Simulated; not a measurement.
System: 1T (CdI2-type) TiSe2 (undistorted form, which takes a superstructure on cooling). Method: r²SCAN (PAW).

Settings: plane-wave cutoff 560 eV, 18×18×10 k mesh (along the axes of the cell as run), Fermi–Dirac smearing 0.05 eV, no spin polarisation, scalar-relativistic PAW data made under PBE.

Cell (relaxed at this level):

Space group P-3m1 (No. 164); a = b = 3.561 Å, c = 6.311 Å, α = β = 90.00°, γ = 120.00°

```json
[
 {"atom": "Ti", "site": "1a", "symmetry": "-3m.", "x": "0.0000", "y": "0.0000", "z": "0.0000"},
 {"atom": "Se", "site": "2d", "symmetry": "3m.", "x": "0.3333", "y": "0.6667", "z": "0.2404"}
]
```

Task: Predict the bulk modulus B0.

Result: 
- bulk modulus B0: 17.8 GPa

The run finds no gap.

Note: for a layered or molecular solid the relaxed cell lies over 5 % above the published volume, where the minimum can be shallow; the cell comes from a level without a dispersion term, which matters for the spacing of layers, chains or molecules; the bulk modulus comes from volumes at which shape and atoms were relaxed.

Computed values are for the static lattice.

The result took very roughly 40 core-minutes.
